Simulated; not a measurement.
# Na+ + FCl (NaClF+): an exchange reaction of three atoms

Computed with an electronic-structure code. Level: RKS wB97X-V/def2-TZVPD.

## Step 1: Reference: ClF by itself

Input file input.yaml:

```yaml
crystal:
  periodic: [false, false, false]
  atoms:
    - { symbol: F, position_ang: [0.0, 0.0, 0.0] }
    - { symbol: Cl, position_ang: [1.62, 0.0, 0.0] }
basis:
  gaussian: { orbitals: def2-TZVPD }
hamiltonian:
  xc: { name: wB97X-V }
output:
  forces: true
relax:
  f_tol: 0.003
  max_steps: 120
```

Run with:

```
$ dft run input.yaml --threads 1 --pin off --max-ram 2560MiB --backend cpu --events-out ev --progress --plain --runs-dir out
```

What time and memory should one allow on 1 thread of Arm Neoverse V1, shared host?

About 12 s, with a peak of 0.14 GiB.
